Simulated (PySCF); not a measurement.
# C5H11N: a tour of settings, part 2 of 2

PySCF 2.14.0. Atoms count from 0.

## Step 5: NMR shieldings: PBE0/Sadlej pVTZ

Job settings and geometry (Å):

```
{"job": {"kind": "nmr", "xc": "PBE0", "basis": "Sadlej pVTZ", "pop": true, "scf": {"aux": "def2-universal-jkfit"}}, "charge": 0, "multiplicity": 1}
C     -1.641626    -0.619409    -1.332046
C     -1.112883    -0.076495    -0.247792
C     -1.840890     0.026788     1.055144
C      0.287271     0.473819    -0.227945
N      1.096742    -0.258883     0.736076
C      2.461994     0.214871     0.798119
H     -2.642935    -1.016392    -1.336908
H     -1.102071    -0.683354    -2.262503
H     -2.779789    -0.519277     1.027321
H     -2.048453     1.072313     1.281725
H     -1.212626    -0.364633     1.852550
H      0.719033     0.449349    -1.244128
H      0.265318     1.519128     0.102417
H      1.086952    -1.245729     0.491049
H      2.984918     0.182574    -0.170743
H      3.014792    -0.390948     1.513928
H      2.457254     1.248308     1.147105
```

With the program's defaults for keys left out, this is: GIAO PBE0/Sadlej pVTZ NMR shielding, non-relativistic, gas phase.

The program printed:

```text
final grid: 126128 points
cycle   1  E = -251.5698701946  dE =  5.458e-01  |g| = 4.003e-01  |ddm| = 3.196e+01
cycle   2  E = -251.5658112749  dE =  4.059e-03  |g| = 4.338e-01  |ddm| = 5.769e+00
cycle   3  E = -251.6139695341  dE = -4.816e-02  |g| = 5.545e-02  |ddm| = 2.673e+00
cycle   4  E = -251.6144016901  dE = -4.322e-04  |g| = 3.232e-02  |ddm| = 2.800e-01
cycle   5  E = -251.6146286951  dE = -2.270e-04  |g| = 5.930e-03  |ddm| = 1.572e-01
cycle   6  E = -251.6146357149  dE = -7.020e-06  |g| = 2.906e-03  |ddm| = 3.772e-02
cycle   7  E = -251.6146378457  dE = -2.131e-06  |g| = 3.834e-04  |ddm| = 1.260e-02
cycle   8  E = -251.6146378794  dE = -3.373e-08  |g| = 1.308e-04  |ddm| = 2.426e-03
cycle   9  E = -251.6146378836  dE = -4.230e-09  |g| = 2.261e-05  |ddm| = 8.589e-04
cycle  10  E = -251.6146378838  dE = -1.385e-10  |g| = 4.999e-06  |ddm| = 1.834e-04
converged SCF energy = -251.6146378838

GIAO shielding tensors (ppm)
atom      isotropic    diamagn.    paramagn.     s11        s22        s33       span
  0 C       79.677     220.490    -140.813    -14.218    101.168    152.080    166.298
  1 C       41.679     216.711    -175.033    -72.535     29.794    167.777    240.312
  2 C      178.425     197.941     -19.516    158.818    168.497    207.959     49.141
  3 C      131.236     251.615    -120.379    107.530    128.908    157.269     49.739
  4 N      219.766     252.223     -32.457    184.709    216.121    258.467     73.758
  5 C      156.939     178.537     -21.598    129.465    137.617    203.734     74.269
  6 H       26.867      29.094      -2.226     24.294     25.833     30.474      6.180
  7 H       26.848      44.824     -17.976     23.957     26.059     30.527      6.570
  8 H       30.195      19.300      10.895     26.636     29.047     34.903      8.268
  9 H       30.180      26.934       3.246     26.749     28.196     35.593      8.844
 10 H       29.067      31.031      -1.964     24.114     30.279     32.808      8.694
 11 H       28.476      36.431      -7.955     25.497     27.682     32.249      6.752
 12 H       28.756      33.617      -4.861     26.522     27.828     31.920      5.398
 13 H       31.951      32.033      -0.082     23.706     32.965     39.181     15.475
 14 H       29.257      25.737       3.520     25.126     27.061     35.583     10.457
 15 H       28.956      28.542       0.414     24.888     26.827     35.152     10.264
 16 H       29.437      23.197       6.240     25.325     27.860     35.125      9.800
```

Wall time 44 s (1 thread of Arm Neoverse V1, shared host); peak memory 0.83 GiB.

Key values: δ C1 155.7, C0 117.7, C3 66.1, C5 40.4, H7 5.24, H6 5.22 ppm.

## Step 6: NMR shieldings: PBE0/MINI

The job, as its differences from that of step 5:

```diff
@@ -1,4 +1,4 @@
-{"job": {"kind": "nmr", "xc": "PBE0", "basis": "Sadlej pVTZ", "pop": true, "scf": {"aux": "def2-universal-jkfit"}}, "charge": 0, "multiplicity": 1}
+{"job": {"kind": "nmr", "xc": "PBE0", "basis": "MINI", "pop": false, "grid": 0, "scf": {"max_cycle": 98}}, "charge": 0, "multiplicity": 1}
 C     -1.641626    -0.619409    -1.332046
-C     -1.112883    -0.076495    -0.247792
+C     -0.584140     0.466419     0.836462
 C     -1.840890     0.026788     1.055144
```

Method: GIAO PBE0/MINI NMR shielding, non-relativistic, gas phase.

The program printed:

```text
final grid: 13312 points
cycle   1  E = -248.8327719183  dE =  1.549e+00  |g| = 3.149e-01  |ddm| = 6.178e+00
cycle   2  E = -248.8201054568  dE =  1.267e-02  |g| = 3.839e-01  |ddm| = 2.038e+00
cycle   3  E = -248.8857322252  dE = -6.563e-02  |g| = 6.359e-02  |ddm| = 1.185e+00
cycle   4  E = -248.8861459547  dE = -4.137e-04  |g| = 4.983e-02  |ddm| = 2.853e-01
cycle   5  E = -248.8872416364  dE = -1.096e-03  |g| = 1.303e-02  |ddm| = 2.197e-01
cycle   6  E = -248.8873478303  dE = -1.062e-04  |g| = 1.984e-03  |ddm| = 6.317e-02
cycle   7  E = -248.8873496375  dE = -1.807e-06  |g| = 1.076e-03  |ddm| = 9.083e-03
cycle   8  E = -248.8873501782  dE = -5.407e-07  |g| = 2.345e-04  |ddm| = 3.799e-03
cycle   9  E = -248.8873502840  dE = -1.057e-07  |g| = 1.210e-04  |ddm| = 2.094e-03
cycle  10  E = -248.8873503048  dE = -2.089e-08  |g| = 9.633e-05  |ddm| = 9.726e-04
cycle  11  E = -248.8873503140  dE = -9.150e-09  |g| = 3.354e-05  |ddm| = 7.596e-04
cycle  12  E = -248.8873503147  dE = -7.535e-10  |g| = 6.286e-06  |ddm| = 1.740e-04
converged SCF energy = -248.8873503147

GIAO shielding tensors (ppm)
atom      isotropic    diamagn.    paramagn.     s11        s22        s33       span
  0 C     1041.623     253.945     787.678    -83.645    205.899   3002.615   3086.260
  1 C     -106.693     239.026    -345.719   -555.821     47.425    188.316    744.137
  2 C      162.122     244.173     -82.051     71.555    187.726    227.086    155.530
  3 C      158.309     234.769     -76.460     96.175    175.838    202.914    106.739
  4 N      289.081     299.399     -10.318    218.018    290.161    359.064    141.046
  5 C      178.396     238.569     -60.173    156.634    166.810    211.743     55.109
  6 H       80.259      30.782      49.478     16.386     27.995    196.397    180.011
  7 H       81.230      28.653      52.577     18.214     28.617    196.858    178.644
  8 H       24.444      27.768      -3.324     21.392     24.231     27.710      6.317
  9 H       22.694      27.348      -4.654     12.817     20.608     34.657     21.840
 10 H       21.145      24.365      -3.220     13.444     16.134     33.857     20.413
 11 H       25.927      24.369       1.557     19.080     26.600     32.100     13.020
 12 H       19.644      25.643      -5.999      6.792     18.346     33.794     27.002
 13 H       28.154      23.751       4.402     13.968     27.662     42.831     28.863
 14 H       27.588      25.503       2.084     23.173     26.220     33.369     10.196
 15 H       27.578      27.092       0.485     21.226     24.305     37.203     15.978
 16 H       27.601      25.943       1.658     21.824     25.137     35.843     14.019
```

Run time: 1.5 s. Hardware: 1 thread of Arm Neoverse V1, shared host.

The run ended normally, but its values are not to be used for the molecule: one atom of the first bond was moved so that the bond is 2.0 times as long; grid level 0 is too coarse; the basis MINI is minimal. Its HOMO lies at -4.54 eV, against -6.44 eV in step 2 (PBE0/pcSseg-1), a different level, so the two don't compare directly.

## Step 7: Side by side: NMR shifts

Shifts (ppm) of some atoms, chosen among heavy atoms and hydrogens apart, means over like atoms, with basis size and wall time:

| run | C1 | C0 | C3 | C2 | H11 | H13 | N4 | functions | time |
| --- | --- | --- | --- | --- | --- | --- | --- | --- | --- |
| PBE0/pcSseg-1 | 156.3 | 116.9 | 64.5 | 23.7 | 3.11 | -0.37 | 53.0 | 157 | 19 s |
| PBE0/Sadlej pVTZ | 155.7 | 117.7 | 66.1 | 18.9 | 3.47 | 0.13 | 52.8 | 243 | 44 s |

## Step 8: Outcome

What follows sums up all 2 parts.

| quantity | value |
| --- | --- |
| ¹³C shifts against TMS (PBE0/pcSseg-1) | 156.3, 116.9, 64.5, 40.2, 23.7 ppm |
| ¹H shifts against TMS (PBE0/pcSseg-1, means over atoms taken as alike) | 5.17, 5.07, 3.11, 2.67, 2.08, -0.37 ppm |
| ¹⁵N shifts against NH3 (PBE0/pcSseg-1) | 53.0 ppm |
| lowest singlet (PBE0/def2-SVPD) | 5.71 eV (217 nm), f = 0.000 |
| brightest single state of those computed | state 6, 7.25 eV, f = 0.055 |
| lowest triplet | 4.43 eV |
| range of the shift of C2 | 18.9 to 23.7 ppm |
| property runs in this session | 5, of which 0 failed and 2 gave unsound results |

**Reading.** Single values in the summary come from the first sound run of each kind (PBE0/pcSseg-1; PBE0/def2-SVPD), which need not be the best level. C1 (fully substituted alkene carbon) lies farthest downfield among carbon, at 156.3 ppm; the olefinic region. At PBE0/pcSseg-1: The largest span, 251 ppm, is at C1, where the paramagnetic term is -230 ppm. The first singlet state (HOMO→LUMO 0.98) lies at 5.71 eV and is dark; of the 6 states computed, the strongest absorption comes from states 4 to 5 together at 6.92 eV (the last state computed absorbs too, and its partners may lie past the list). The lowest triplet lies 1.28 eV below the lowest singlet (triplets in Tamm-Dancoff, singlets in full TDDFT). At PBE0/def2-SVPD, states above −ε(HOMO) (6.52 eV) lie where TDDFT describes them poorly and they hang on the basis; the brightest is among them. Across the 2 runs the shift of C2 moves most, between 18.9 (PBE0/Sadlej pVTZ) and 23.7 ppm (PBE0/pcSseg-1).
